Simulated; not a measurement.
`N#C/C=C/C#N` at its PBE0-D4/def2-TZVP geometry, where that method's forces vanish. The species carries charge 0 and has multiplicity 1.

```xyz
8

N    -2.7245   -0.3251   -1.1697
C    -1.7719   -0.1775   -0.5393
C    -0.6155    0.0066    0.2609
C     0.6155   -0.0063   -0.2610
C     1.7719    0.1776    0.5393
N     2.7245    0.3242    1.1699
H    -0.7740    0.1595    1.3227
H     0.7740   -0.1589   -1.3228
```

Question: What forces (eV/Å) does ωB97M-V/def2-TZVPP give on these atoms? (An estimate is asked.)

Answer: Computed: 
```
N1   0.314  0.048  0.198
C2  -0.676 -0.110 -0.472
C3   0.620  0.079  0.294
C4  -0.621 -0.077 -0.295
C5   0.676  0.107  0.473
N6  -0.314 -0.046 -0.198
H7   0.026 -0.014 -0.099
H8  -0.026  0.013  0.099
```

Wall-clock times of runs on this molecule (8 atoms): PBE0-D4/def2-TZVPP single point, 2 s; PBE0-D4/def2-TZVP vibrational analysis, 84 s. They ran on 4 threads of Arm Neoverse V1. The hosts were shared, and the program was a development build.
